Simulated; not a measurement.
Input (PBE/def2-TZVPD):

Input:
```yaml
crystal:
  periodic: [false, false, false]
  atoms:
    - {symbol: C, position_ang: [-0.00000000, -0.00000000, -0.52559507]}
    - {symbol: N, position_ang: [0.00000000, 0.00000000, 0.68179640]}
    - {symbol: H, position_ang: [-0.00000000, -0.00000000, -1.61900441]}
basis:
  gaussian:
    orbitals: def2-TZVPD
hamiltonian:
  xc: {name: PBE}
total_charge: 1
magnetization: {spin_polarized: true, initial_magnetization: 1}
output: {forces: true}
```

End of the output:

```
integrals: 0.01 GiB planned
404 factors; their error is unknown
mean field: 0.18 GiB planned
mean field evaluation 1: about -2520.7176 eV, gradient 3.8e1 eV
mean field evaluation 2: about -2487.3084 eV, gradient 8.4e1 eV
mean field evaluation 4: about -2526.5615 eV, gradient 2.9e0 eV
mean field evaluation 8: about -2526.5976 eV, gradient 3.1e-1 eV
mean field evaluation 16: about -2526.5979 eV, gradient 3.9e-5 eV
mean field evaluation 32: about -2526.0056 eV, gradient 5.7e-7 eV
mean field evaluation 64: about -2526.5979 eV, gradient 1.2e-6 eV
mean field -2526.59787158 eV, -92.8507591911 hartree, gradient 1.8e-6 eV, S^2 0.752019; 8 other end points of the search recorded, 0 dependent functions left out
the calculation of the forces begins
reference -2526.59789491 eV, -92.8507600482 hartree; 7, 6 occupied and 76, 77 virtual orbitals, 404 factors
Total energy: -2526.59789491 eV, -92.8507600482 hartree
Atom 0 at    -0.000000    -0.000000    -0.525595 Å, force    -0.000000     0.000000    -1.059375 eV/Å
Atom 1 at     0.000000     0.000000     0.681796 Å, force     0.000000    -0.000000     1.349380 eV/Å
Atom 2 at    -0.000000    -0.000000    -1.619004 Å, force     0.000000    -0.000000    -0.290006 eV/Å
Dipole moment:    -0.000000    -0.000000    -0.660481 e Å
```
